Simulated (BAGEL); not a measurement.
**HS (SMILES [SH]) at NEVPT2(7,5)/6-31G(d) (density fitting with cc-pvqz-jkfit, spherical functions)**

What is the energy change on altering one bond length of HS at NEVPT2(7,5)/6-31G* (density fitting with cc-pvqz-jkfit, spherical functions)? 

Program for the calculation: BAGEL 1.2.2.

9 further runs of the same task are left out: 4 that didn't finish, 5 set aside as unsound or not needed.

## (1) The system as given

The species is HS (2 atoms), meant as a doublet with charge 0. SMILES: `[SH]`. The shape is that of a PBE0-D4/def2-TZVP optimisation.

Bond lengths: S1–H2 1.346 Å.

## (2) The energy at NEVPT2(7,5)/6-31G(d) (density fitting with cc-pvqz-jkfit, spherical functions)

Input file input.json:

```json
{ "bagel": [

{
  "title": "molecule",
  "basis": "6-31gs.json",
  "df_basis": "cc-pvqz-jkfit",
  "angstrom": true,
  "geometry": [
    { "atom": "S", "xyz": [       0.574560,      -0.187810,       0.295460 ] },
    { "atom": "H", "xyz": [      -0.574560,       0.187810,      -0.295460 ] }
  ]
},

{
  "title": "hf",
  "charge": 1
},

{
  "title": "casscf",
  "nstate": 1,
  "nact": 5,
  "nclosed": 5,
  "nspin": 1,
  "maxiter": 200,
  "natocc": true
},

{
  "title": "nevpt2",
  "nstate": 1,
  "nact": 5,
  "nclosed": 5,
  "nspin": 1,
  "maxiter": 200,
  "natocc": true,
  "ncore": 5
}

]}
```

The basis set 6-31G* is read from a file made from the Basis Set Exchange's data (not shown).

Launch:

```bash
BAGEL_NUM_THREADS=1 BAGEL input.json > input.out
```

Output:

```text
* using 1 threads per process

  ===============================================================
  ===============================================================

  *** Geometry ***

  { "atom" : "S", "xyz" : [      1.085761,     -0.354909,      0.558338 ] },
  { "atom" : "H", "xyz" : [     -1.085761,      0.354909,     -0.558338 ] },

  Number of auxiliary basis functions:      199

  Since a DF basis is specified, we compute 2- and 3-index integrals:
    o Being stored without compression. Storage requirement is 0.001 GB

  Number of basis functions:       20
  Number of electrons      :       17

    * METHOD: MOLECULE                             0.02

  *** RHF ***

  === Nuclear Repulsion ===
     6.2920394390

      * DIIS with orbital gradients will be used.

  === RHF iteration (6-31gs.json) ===
      0       -397.59169294          0.02118326           0.00
      1       -397.63348171          0.00387851           0.00
      2       -397.63430414          0.00081956           0.00
[... 5 lines of this table left out ...]
      8       -397.63435766          0.00000001           0.00
    * SCF iteration converged.

    * Permanent dipole moment:
           (    0.451129,    -0.147463,     0.231987) a.u.

    * METHOD: HF                                   0.04

  ---------------------------
      CASSCF calculation
  ---------------------------

    * nstate   :      1
    * nclosed  :      5
    * nact     :      5
    * nvirt    :     10
  === CASSCF iteration (6-31gs.json) ===

    * Using the second-order algorithm

      0  0      -398.05502210     3.12e-02      0.00

      1  0      -398.07751097     2.89e-03      0.01
[... 35 lines of this table left out ...]
     19  0      -398.07820458     7.27e-09      0.01

    * Second-order optimization converged. *

     guess   0:   closed 111..                open ...1.

  === FCI iteration ===

      0  0      -398.05865946     2.27e-02      0.00
      1  0      -398.07796261     2.47e-03      0.00
      2  0      -398.07819318     4.88e-04      0.00
[... 6 lines of this table left out ...]
      9  0 *    -398.07820458     4.99e-15      0.00

     * ci vector, state   0, <S^2> = 0.7500
       222a.    -0.9922962913
       22.a2    -0.1107072683

    * METHOD: CASSCF                               0.22

    * freezing 5 orbitals

  === DF-NEVPT2 calculation ===

    * 3-index integral transformation done
    * assembly done

      NEVPT2 correlation energy:   -0.0796401660      0.00

          (+0)      0.0000000000
          (+0)'     0.0000000000
          (+1)      0.0000000000
          (+1)'     0.0000000000
          (+2)      0.0000000000
          (-1)      0.0000000000
          (-1)'    -0.0310938905
          (-2)     -0.0485462755

      NEVPT2 total energy:       -398.1578447493

    * METHOD: NEVPT2                               0.03

  ===============================================================
```

Run time: 0.56 s. Hardware: 1 thread of Arm Neoverse V2, shared host.

## (3) The distorted shape

Input file job.json:

```json
{ "bagel": [

{
  "title": "molecule",
  "basis": "6-31gs.json",
  "df_basis": "cc-pvqz-jkfit",
  "angstrom": true,
  "geometry": [
    { "atom": "S", "xyz": [    1.493893,   -0.488318,    0.768215 ] },
    { "atom": "H", "xyz": [   -0.574560,    0.187810,   -0.295460 ] }
  ]
},
{ "title": "hf", "charge": 1 },
{ "title": "casscf", "nstate": 1, "nact": 5, "nclosed": 5, "nspin": 1, "maxiter": 200, "natocc": true },
{ "title": "nevpt2", "nstate": 1, "nact": 5, "nclosed": 5, "nspin": 1, "maxiter": 200, "natocc": true, "ncore": 5 }

]}
```

The basis set 6-31G* is read from a file made from the Basis Set Exchange's data (not shown).

Launch:

```bash
BAGEL_NUM_THREADS=1 BAGEL job.json > job.out
```

Output:

```text
* using 1 threads per process

  ===============================================================
  ===============================================================

  *** Geometry ***

  { "atom" : "S", "xyz" : [      2.823049,     -0.922787,      1.451716 ] },
  { "atom" : "H", "xyz" : [     -1.085761,      0.354909,     -0.558338 ] },

  Number of auxiliary basis functions:      199

  Since a DF basis is specified, we compute 2- and 3-index integrals:
    o Being stored without compression. Storage requirement is 0.001 GB

  Number of basis functions:       20
  Number of electrons      :       17

    * METHOD: MOLECULE                             0.02

  *** RHF ***

  === Nuclear Repulsion ===
     3.4955149930

      * DIIS with orbital gradients will be used.

[... 6 lines left out ...]
    * SCF iteration converged.
[... 1 line left out ...]
    * Permanent dipole moment:
[... 22 lines left out ...]
    * Second-order optimization converged. *
[... 1 line left out ...]
     guess   0:   closed 111..                open ...1.

  === FCI iteration ===

      0  0      -397.89824807     2.54e-02      0.00
      1  0      -397.97936920     6.70e-03      0.00
      2  0      -397.98434304     2.08e-03      0.00
[... 6 lines of this table left out ...]
      9  0 *    -397.98581310     4.68e-12      0.00

     * ci vector, state   0, <S^2> = 0.7500
       222a.     0.8655175889
       22.a2     0.4184137757
       22aba     0.2240205846
       22baa     0.1120904964
       22aab     0.1119300882

    * METHOD: CASSCF                               0.13

    * freezing 5 orbitals

  === DF-NEVPT2 calculation ===

    * 3-index integral transformation done
    * assembly done

      NEVPT2 correlation energy:   -0.0764401966      0.00

          (+0)      0.0000000000
          (+0)'     0.0000000000
          (+1)      0.0000000000
          (+1)'     0.0000000000
          (+2)      0.0000000000
          (-1)      0.0000000000
          (-1)'    -0.0312896200
          (-2)     -0.0451505766

      NEVPT2 total energy:       -398.0622532977

    * METHOD: NEVPT2                               0.04

  ===============================================================
```

Wall time 0.44 s (1 thread of Arm Neoverse V2, shared host).

## (4) Outcome

Level: NEVPT2(7,5)/6-31G* (density fitting with cc-pvqz-jkfit, spherical functions), 5 core orbitals frozen.

| quantity | value |
| --- | --- |
| first shape: total energy | -398.15784 Eh |
| distorted shape: total energy | -398.06225 Eh |
| energy change with the S1–H2 bond stretched from 1.346 to 2.422 Å | 2.601 eV |

With the S1–H2 bond stretched from 1.346 to 2.422 Å the energy rises by 2.60 eV (251 kJ/mol). The first shape isn't relaxed at this level, so the change isn't measured from a minimum. 
